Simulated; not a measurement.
in.yaml

```yaml
crystal:
  periodic: [false, false, false]
  atoms:
    - {symbol: C, position_ang: [-0.010415, -0.457171, 1.557560]}
    - {symbol: Si, position_ang: [-0.011248, 0.380992, -0.007619]}
    - {symbol: C, position_ang: [0.036716, -0.433731, -1.539743]}
basis:
  gaussian: {orbitals: cc-pVDZ}
magnetization: {spin_polarized: false, initial_magnetization: 2}
correlation: {method: mp2, electrons: outside_noble_gas}
```

```sh
$ dft run in.yaml --threads 1 --pin off --events-out ev --progress --plain --max-ram 2393MiB
```

The program prints:

```
451 factors; integrals over basis functions are off by at most 8.1e-4 eV
mean field evaluation 1: about -9909.4542 eV, gradient 8.6e0 eV
mean field evaluation 2: about -9909.4588 eV, gradient 8.6e0 eV
mean field evaluation 4: about -9909.9888 eV, gradient 7.7e0 eV
mean field evaluation 8: about -9910.2573 eV, gradient 3.5e0 eV
mean field evaluation 16: about -9911.9922 eV, gradient 1.4e-2 eV
mean field evaluation 32: about -9912.6788 eV, gradient 1.6e-6 eV
mean field evaluation 64: about -9912.6641 eV, gradient 1.1e0 eV
mean field evaluation 96: about -9911.5644 eV, gradient 1.9e0 eV
mean field evaluation 128: about -9910.4671 eV, gradient 1.2e-1 eV
mean field -9912.67884838 eV, -364.2842286227 hartree, gradient 1.2e-6 eV, S^2 2.000000; 15 other end points of the search recorded, 0 dependent functions left out
mean field evaluation 160: about -9912.4263 eV, gradient 1.9e0 eV
unrestricted determinant -9914.59747099 eV, -364.3547367032 hartree, S^2 3.8128
7 core orbitals not correlated: weight in the atoms' cores, before any rotation towards them, 1.000 or more for the frozen orbitals, at most 0.000 for the correlated occupied ones
reference -9912.67884838 eV, -364.2842286227 hartree; 7, 5 occupied and 32, 34 virtual orbitals, 451 factors
second order -6.69270405 eV of doubles, -0.10477697 eV of singles
Total energy: -9919.47632940 eV, -364.5340314429 hartree
```

Ran on 1 thread of Arm Neoverse N1, shared host: 3.9 s wall, 0.08 GiB peak host memory.
